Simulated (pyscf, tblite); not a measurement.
# Routes from •H₂Si–Cl + hydrogen chloride (HCl)

Candidate steps break at most two bonds and form at most two. Each was searched with GFN2-xTB (tblite) first. Optimised with ωB97X-D3(BJ)/def2-SVP in PySCF. Correlated levels are frozen-core, on RHF or UHF. ΔMP2 is the change of the MP2 total energy from the triple- to the quadruple-zeta basis. Energies: CCSD(T)/def2-TZVPP + ΔMP2(QZVPP), kcal/mol, from the separated reactants, doublet surface.

| products | type | ΔE‡ | ΔE | ΔG‡ 298 K | ΔG‡ 900 K | ν‡ (cm⁻¹) |
|---|---|---|---|---|---|---|
| Cl–SiH₂–Cl + H• | concerted two-bond exchange (H–Si, Cl–H broken, H–Si, Cl–Si formed) | 13.1 | -5.4 | 21.9 | 41.7 | 289i |
| Cl–SiH₂–Cl + H• | atom transfer (Cl–H broken, Cl–Si formed) | 13.2 | -5.4 | 22.7 | 43.0 | 311i |
| •H₂Si–Cl + HCl | four-centre exchange | 29.9 | 0.0 | 38.1 | 57.1 | 495i |

Candidates for which no direct saddle was found, with how the search ended (this doesn't prove that none exists):
- SiH₂ + Cl–Cl + H: search ended on a saddle between other species

Plain bond fissions and candidates not yet searched are not listed, and one of them may be faster. Each barrier is that of the saddle found; lower ones may exist. The CCSD(T) − MP2 part came from the unnamed code, without density fitting, on the same reference.
